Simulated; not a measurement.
A set of cells, compared by their lattice constants.

Cell A: Ga2Pt (Fm-3m), 3 atoms in the cell; this is a cell from a database of computed structures that this text hasn't matched to a measured one, k-point mesh 14×14×14 on the run's own vectors.
```yaml
crystal:
  lattice:
    - [0.00000, 3.00616, 3.00616]
    - [3.00616, 0.00000, 3.00616]
    - [3.00616, 3.00616, 0.00000]
  atoms:
    - { symbol: Ga, position: [0.75000, 0.75000, 0.75000] }
    - { symbol: Ga, position: [0.25000, 0.25000, 0.25000] }
    - { symbol: Pt, position: [0.00000, 0.00000, 0.00000] }
```

Cell B: In2Pt (Fm-3m), 3 atoms in the cell; this is a cell from a database of computed structures that this text hasn't matched to a measured one, k-point mesh 14×14×14 on the run's own vectors.
```
CELL_PARAMETERS angstrom
      0.00000     3.23907     3.23907
      3.23907     0.00000     3.23907
      3.23907     3.23907     0.00000
ATOMIC_POSITIONS crystal
  In 0.75000 0.75000 0.75000
  In 0.25000 0.25000 0.25000
  Pt 0.00000 0.00000 0.00000
```

Cell C: Sn2Pt (Fm-3m), 3 atoms in the cell; this is a cell from a database of computed structures that this text hasn't matched to a measured one, k-point mesh 12×12×12 on the run's own vectors.
```
CELL_PARAMETERS angstrom
      0.00000     3.27751     3.27751
      3.27751     0.00000     3.27751
      3.27751     3.27751     0.00000
ATOMIC_POSITIONS crystal
  Sn 0.75000 0.75000 0.75000
  Sn 0.25000 0.25000 0.25000
  Pt 0.00000 0.00000 0.00000
```

Plane-wave PAW calculations with the program, its default PAW set. Each column's cells are at rest at that level. The structures are the rest points that the relaxations reached, not proven lowest. The meshes named are those of the closing points. Distinct lengths of the conventional cell; for sheets those of the run's cell.

Values (Å):

```
cell    PBE
----  -----
A     6.012
B     6.478
C     6.555
```

With PBE the first length is lowest for A and highest for C.
